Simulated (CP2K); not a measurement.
# CH2N2 (cyanamide): wB97-D4/QZV2P-GTH (core potential, admm exchange DEFAULT, admm type ADMMP, ngrids 4)

What is the energy difference between two shapes of CH2N2 (cyanamide) at wB97-D4/QZV2P-GTH (core potential, admm exchange DEFAULT, admm type ADMMP, ngrids 4)? 

Program for the calculation: CP2K 2026.2.

1 further run of the same task is left out (set aside as unsound or not needed).

### 1 Starting point

CH2N2 has 5 atoms, charge 0, and is taken as a singlet. As SMILES, `N#CN`. The shape is that of a PBE0-D4/def2-TZVP optimisation.

Bond lengths: N1–C2 1.154 Å, C2–N3 1.335 Å, N3–H4 1.009 Å, N3–H5 1.009 Å. Angles: N1–C2–N3 177.4°, C2–N3–H4 115.2°, C2–N3–H5 115.2°, H4–N3–H5 113.6°.

### 2 The charge distribution at wB97-D4/QZV2P-GTH (core potential, admm exchange DEFAULT, admm type ADMMP, ngrids 4)

mol.inp

```
&GLOBAL
  PROJECT mol
  RUN_TYPE ENERGY_FORCE
  PRINT_LEVEL MEDIUM
&END
&FORCE_EVAL
  METHOD QUICKSTEP
  &DFT
    BASIS_SET_FILE_NAME GTH_BASIS_SETS
    BASIS_SET_FILE_NAME BASIS_ADMM_UZH
    POTENTIAL_FILE_NAME GTH_POTENTIALS
    &QS
      METHOD GPW
      EPS_DEFAULT 1.0E-10
    &END
    &MGRID
      CUTOFF 350
      REL_CUTOFF 40
      NGRIDS 4
    &END
    &POISSON
      PERIODIC NONE
      POISSON_SOLVER MULTIPOLE
    &END
    &SCF
      SCF_GUESS ATOMIC
      EPS_SCF 5.0E-07
      MAX_SCF 30
      &OT
        MINIMIZER DIIS
        PRECONDITIONER FULL_ALL
      &END
      &OUTER_SCF
        EPS_SCF 5.0E-07
        MAX_SCF 8
      &END
    &END
    &XC
      &XC_FUNCTIONAL
        &HYB_GGA_XC_WB97
        &END
      &END
      &HF
        FRACTION 1
        &SCREENING
          EPS_SCHWARZ 1.0E-09
        &END
        &INTERACTION_POTENTIAL
          POTENTIAL_TYPE LONGRANGE
          OMEGA 0.4
        &END
        &MEMORY
          MAX_MEMORY 1050
        &END
      &END
      &VDW_POTENTIAL
        POTENTIAL_TYPE PAIR_POTENTIAL
        &PAIR_POTENTIAL
          TYPE DFTD4
          REFERENCE_FUNCTIONAL wB97
        &END
      &END
    &END
    &AUXILIARY_DENSITY_MATRIX_METHOD
      ADMM_TYPE ADMMP
      EXCH_CORRECTION_FUNC DEFAULT
    &END
    &PRINT
      &MOMENTS
        PERIODIC F
        REFERENCE COM
        MAX_MOMENT 2
      &END
      &MO_CUBES
        NLUMO 5
        NHOMO -1
        WRITE_CUBE F
      &END
      &HIRSHFELD ON
        SHAPE_FUNCTION DENSITY
      &END
      &E_DENSITY_CUBE
        STRIDE 2 2 2
      &END
      &ELF_CUBE
        STRIDE 2 2 2
      &END
      &V_HARTREE_CUBE
        STRIDE 2 2 2
      &END
      &KINETIC_ENERGY ON
      &END
    &END
  &END
  &SUBSYS
    &CELL
      ABC 8.3 9.5 9.3
      PERIODIC NONE
    &END
    &COORD
      N      0.447810    -1.270520     1.345510
      C      0.216740    -0.523780     0.496350
      N     -0.007960     0.313840    -0.518670
      H     -0.900000     0.205110    -0.976640
      H      0.243420     1.275350    -0.346570
    &END
    &TOPOLOGY
      &CENTER_COORDINATES
      &END
    &END
    &KIND N
      BASIS_SET ORB QZV2P-GTH-q5
      BASIS_SET AUX_FIT admm-tzp-q5
      POTENTIAL GTH-PBE-q5
    &END
    &KIND C
      BASIS_SET ORB QZV2P-GTH-q4
      BASIS_SET AUX_FIT admm-tzp-q4
      POTENTIAL GTH-PBE-q4
    &END
    &KIND H
      BASIS_SET ORB QZV2P-GTH-q1
      BASIS_SET AUX_FIT admm-tzp-q1
      POTENTIAL GTH-PBE-q1
    &END
  &END
  &PRINT
    &FORCES ON
    &END
  &END
&END
```

On the command line:

```bash
OMP_NUM_THREADS=1 cp2k.psmp -i mol.inp > mol.out 2>&1
```

Output:

```text
CP2K| version string:                                       CP2K version 2026.2
[...]
 GLOBAL| Method name                                                        CP2K
[...]
 GLOBAL| Run type                                                   ENERGY_FORCE
[...]
 DFT| Spin restricted Kohn-Sham (RKS) calculation                            RKS
 DFT| Multiplicity                                                             1
[...]
 DFT| Charge                                                                   0
[...]
 FUNCTIONAL| HYB_GGA_XC_WB97:
[...]
 QS| Method:                                                                 GPW
[...]
 QS| Density cutoff [a.u.]:                                                175.0
[...]
 QS| Relative density cutoff [a.u.]:                                        20.0
[...]
                             - Atoms:                                          5
[...]
                             - Spherical basis functions:                     98
[...]
 Number of electrons:                                                         16
[...]
     1 OT DIIS     0.15E+00    4.7     0.11128829       -25.3443479903 -2.53E+01
[...]
    17 OT DIIS     0.15E+00    3.5     0.00000032       -26.7011794322 -1.12E-10
  *** SCF run converged in    17 steps ***
[...]
  Overlap energy of the core charge distribution:               0.00000754335375
  Self energy of the core charge distribution:                -65.85719352399479
  Core Hamiltonian energy:                                     19.66363862850453
  Hartree energy:                                              26.91418189426097
  Exchange-correlation energy:                                 -4.34259832891961
  Hartree-Fock Exchange energy:                                -3.07913789606070
  Dispersion energy:                                           -0.00007774935751
  Total energy:                                               -26.70117943221337
[...]
  Dipole moment [Debye]
    X= -0.1636830E+01 Y=  0.3356849E+01 Z= -0.2735309E+01  Total=      4.6292078
  Quadrupole moment [Debye*Angstrom]
[...]
 WARNING : did not converge in ot_eigensolver
 number of iterations          299  exceeded maximum
 current gradient / target gradient   1.7704542293396294E-003  /    1.0000000000000001E-005
[...]
 HOMO - LUMO gap [eV] :   12.597164
[...]
 ENERGY| Total FORCE_EVAL ( QS ) energy [hartree]            -26.701179432276231
 FORCES| Atomic forces [hartree/bohr]
 FORCES|   Atom     x               y               z               |f|
 FORCES|      1 -4.67603745E-03  5.07077422E-03 -5.38153110E-03   8.74865443E-03
 FORCES|      2  1.41595646E-03 -1.00682045E-02  1.35409081E-02   1.69330997E-02
 FORCES|      3 -5.76496366E-04  4.97661324E-03 -1.23894488E-02   1.33640364E-02
 FORCES|      4  3.82946733E-04 -1.79332814E-04  3.41922744E-04   5.43801086E-04
 FORCES|      5  1.49617999E-04 -7.26768848E-04  8.28833136E-05   7.46624502E-04
 FORCES| Sum    -3.30401263E-03 -9.26918718E-04 -3.80526574E-03
 FORCES| Total atomic force                                       5.12403406E-03
[...]
```

Wall time 70 s (1 thread of Intel Xeon Platinum 8488C (Sapphire Rapids), shared host); peak memory 0.66 GiB.

Atomic charges (e):

```tsv
atom	Mulliken	Hirshfeld
N1	-0.362	-0.266
C2	+0.343	+0.112
N3	-0.552	-0.162
H4	+0.285	+0.158
H5	+0.286	+0.158
```

### 3 The distorted shape, same level

run.inp

```
&FORCE_EVAL
  METHOD Quickstep
  &DFT
    BASIS_SET_FILE_NAME GTH_BASIS_SETS
    BASIS_SET_FILE_NAME BASIS_ADMM_UZH
    POTENTIAL_FILE_NAME GTH_POTENTIALS
    &QS
      METHOD GPW
      EPS_DEFAULT 1.0E-10
    &END QS
    &MGRID
      CUTOFF 350
      REL_CUTOFF 40
      NGRIDS 4
    &END MGRID
    &POISSON
      PERIODIC NONE
      POISSON_SOLVER MULTIPOLE
    &END POISSON
    &SCF
      SCF_GUESS ATOMIC
      EPS_SCF 5.0E-07
      MAX_SCF 30
      &OT
        MINIMIZER DIIS
        PRECONDITIONER FULL_ALL
      &END OT
      &OUTER_SCF
        EPS_SCF 5.0E-07
        MAX_SCF 8
      &END OUTER_SCF
    &END SCF
    &XC
      &XC_FUNCTIONAL
        &HYB_GGA_XC_WB97
        &END HYB_GGA_XC_WB97
      &END XC_FUNCTIONAL
      &HF
        FRACTION 1
        &SCREENING
          EPS_SCHWARZ 1.0E-09
        &END SCREENING
        &INTERACTION_POTENTIAL
          POTENTIAL_TYPE LONGRANGE
          OMEGA 0.4
        &END INTERACTION_POTENTIAL
        &MEMORY
          MAX_MEMORY 1050
        &END MEMORY
      &END HF
      &VDW_POTENTIAL
        POTENTIAL_TYPE PAIR_POTENTIAL
        &PAIR_POTENTIAL
          TYPE DFTD4
          REFERENCE_FUNCTIONAL wB97
        &END PAIR_POTENTIAL
      &END VDW_POTENTIAL
    &END XC
    &AUXILIARY_DENSITY_MATRIX_METHOD
      ADMM_TYPE ADMMP
      EXCH_CORRECTION_FUNC DEFAULT
    &END AUXILIARY_DENSITY_MATRIX_METHOD
    &PRINT
      &MOMENTS
        PERIODIC F
        REFERENCE COM
        MAX_MOMENT 2
      &END MOMENTS
      &MO_CUBES
        NLUMO 5
        NHOMO -1
        WRITE_CUBE F
      &END MO_CUBES
      &HIRSHFELD ON
        SHAPE_FUNCTION DENSITY
      &END HIRSHFELD
      &E_DENSITY_CUBE
        STRIDE 2 2 2
      &END E_DENSITY_CUBE
      &ELF_CUBE
        STRIDE 2 2 2
      &END ELF_CUBE
      &V_HARTREE_CUBE
        STRIDE 2 2 2
      &END V_HARTREE_CUBE
      &KINETIC_ENERGY ON
      &END KINETIC_ENERGY
    &END PRINT
  &END DFT
  &SUBSYS
    &CELL
      ABC 8.3 9.4 9.4
      PERIODIC NONE
    &END CELL
    &COORD
      N      0.358372    -1.238747     1.484840
      C      0.195567    -0.738279     0.414992
      N     -0.029162     0.374119    -0.442926
      H     -0.947348     0.289797    -0.897952
      H      0.223383     1.206589    -0.389637
    &END COORD
    &TOPOLOGY
      &CENTER_COORDINATES
      &END CENTER_COORDINATES
    &END TOPOLOGY
    &KIND N
      BASIS_SET ORB QZV2P-GTH-q5
      BASIS_SET AUX_FIT admm-tzp-q5
      POTENTIAL GTH-PBE-q5
    &END KIND
    &KIND C
      BASIS_SET ORB QZV2P-GTH-q4
      BASIS_SET AUX_FIT admm-tzp-q4
      POTENTIAL GTH-PBE-q4
    &END KIND
    &KIND H
      BASIS_SET ORB QZV2P-GTH-q1
      BASIS_SET AUX_FIT admm-tzp-q1
      POTENTIAL GTH-PBE-q1
    &END KIND
  &END SUBSYS
  &PRINT
    &FORCES ON
    &END FORCES
  &END PRINT
&END FORCE_EVAL

&GLOBAL
  PROJECT run
  RUN_TYPE ENERGY_FORCE
  PRINT_LEVEL MEDIUM
&END GLOBAL
```

On the command line:

```bash
OMP_NUM_THREADS=1 cp2k.psmp -i run.inp > run.out 2>&1
```

Output, cut to the lines that bear on the results:

```text
CP2K| version string:                                       CP2K version 2026.2
[...]
 GLOBAL| Method name                                                        CP2K
[...]
 GLOBAL| Run type                                                   ENERGY_FORCE
[...]
 DFT| Spin restricted Kohn-Sham (RKS) calculation                            RKS
 DFT| Multiplicity                                                             1
[...]
 DFT| Charge                                                                   0
[...]
 FUNCTIONAL| HYB_GGA_XC_WB97:
[...]
 QS| Method:                                                                 GPW
[...]
 QS| Density cutoff [a.u.]:                                                175.0
[...]
 QS| Relative density cutoff [a.u.]:                                        20.0
[...]
                             - Atoms:                                          5
[...]
                             - Spherical basis functions:                     98
[...]
 Number of electrons:                                                         16
[...]
     1 OT DIIS     0.15E+00    4.5     0.09692024       -25.2732653301 -2.53E+01
[...]
    18 OT DIIS     0.15E+00    3.5     0.00000049       -26.6492620530 -2.93E-10
  *** SCF run converged in    18 steps ***
[...]
  Overlap energy of the core charge distribution:               0.00000942808445
  Self energy of the core charge distribution:                -65.85719352399479
  Core Hamiltonian energy:                                     19.56926087763857
  Hartree energy:                                              27.02469962928776
  Exchange-correlation energy:                                 -4.31390295685171
  Hartree-Fock Exchange energy:                                -3.07205767859930
  Dispersion energy:                                           -0.00007782857742
  Total energy:                                               -26.64926205301245
[...]
  Dipole moment [Debye]
    X= -0.1283259E+01 Y=  0.2776853E+01 Z= -0.2631085E+01  Total=      4.0348822
  Quadrupole moment [Debye*Angstrom]
[...]
 WARNING : did not converge in ot_eigensolver
 number of iterations          299  exceeded maximum
 current gradient / target gradient   7.8570162952935560E-004  /    1.0000000000000001E-005
[...]
 HOMO - LUMO gap [eV] :   11.867640
[...]
 ENERGY| Total FORCE_EVAL ( QS ) energy [hartree]            -26.649262053066600
[...]
```

Wall time 75 s (1 thread of Intel Xeon Platinum 8488C (Sapphire Rapids), shared host); peak memory 0.66 GiB.

Atomic charges (e):

```tsv
atom	Mulliken	Hirshfeld
N1	-0.329	-0.224
C2	+0.300	+0.116
N3	-0.527	-0.181
H4	+0.278	+0.147
H5	+0.277	+0.142
```

### 4 Outcome

Level: wB97-D4/QZV2P-GTH (core potential, admm exchange DEFAULT, admm type ADMMP, ngrids 4).

| quantity | value |
| --- | --- |
| first shape: total energy | -26.70118 Eh |
| first shape: dipole moment | 4.63 D |
| first shape: HOMO energy | -10.61 eV |
| first shape: LUMO energy | 1.99 eV |
| first shape: HOMO–LUMO gap | 12.60 eV |
| first shape: dispersion energy | -0.20 kJ/mol |
| distorted shape: total energy | -26.64926 Eh |
| distorted shape: dipole moment | 4.03 D |
| distorted shape: HOMO energy | -10.54 eV |
| distorted shape: LUMO energy | 1.33 eV |
| distorted shape: HOMO–LUMO gap | 11.87 eV |
| distorted shape: dispersion energy | -0.20 kJ/mol |
| distorted shape: largest force on an atom | 13.587 eV/Å |
| energy change with the atoms displaced | 1.413 eV |

With the atoms displaced the energy rises by 1.41 eV (136 kJ/mol). The first shape isn't relaxed at this level, so the change isn't measured from a minimum.
